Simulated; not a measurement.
Job for the program: U-r2SCAN/def2-TZVPP on Si2, 2S+1 = 3, a spin state set in the input, which need not be the lowest, a point of a bond scan (R = 2.264 Å).

Input:
```yaml
crystal:
  periodic: [false, false, false]
  atoms:
    - {symbol: Si, position_ang: [0.00000000, 0.00000000, 0.00000000]}
    - {symbol: Si, position_ang: [0.00000000, 0.00000000, 2.26354700]}
basis:
  gaussian:
    orbitals: def2-TZVPP
    pivot_positions_ang: [[0.00000000, 0.00000000, 0.00000000], [0.00000000, 0.00000000, 2.26354700]]
hamiltonian:
  xc: {name: r2SCAN}
magnetization: {spin_polarized: true, initial_magnetization: 2}
output: {forces: true, orbitals: {seedname: ./end}}
```

It printed:

```
WARN dft: RAYON_NUM_THREADS=1 ignored (pool sized by the plan → 1); use --threads N
Functional definition: r2SCAN
integrals: 0.02 GiB planned
576 factors; their error is unknown
mean field: 0.23 GiB planned
mean field evaluation 1: about -15749.6964 eV, gradient 7.7e0 eV
mean field evaluation 2: about -15749.9481 eV, gradient 6.0e0 eV
mean field evaluation 4: about -15750.1648 eV, gradient 2.0e-1 eV
mean field evaluation 8: about -15750.1316 eV, gradient 4.0e-3 eV
mean field evaluation 16: about -15750.1316 eV, gradient 1.6e-5 eV
mean field evaluation 32: about -15750.0068 eV, gradient 4.8e-1 eV
mean field -15750.13159866 eV, -578.8066604283 hartree, gradient 1.8e-6 eV, S^2 2.012659; 5 other end points of the search recorded, 0 dependent functions left out
the calculation of the forces begins
reference -15750.13160960 eV, -578.8066608302 hartree; 15, 13 occupied and 69, 71 virtual orbitals, 576 factors
Total energy: -15750.13160960 eV, -578.8066608302 hartree
Atom 0 at     0.000000     0.000000     0.000000 Å, force     0.000000     0.000000     0.017282 eV/Å
Atom 1 at     0.000000     0.000000     2.263547 Å, force    -0.000000    -0.000000    -0.017282 eV/Å
Dipole moment:     0.000000    -0.000000    -0.000000 e Å
```

The run converged.

Cost: around 10 core-seconds (rough).
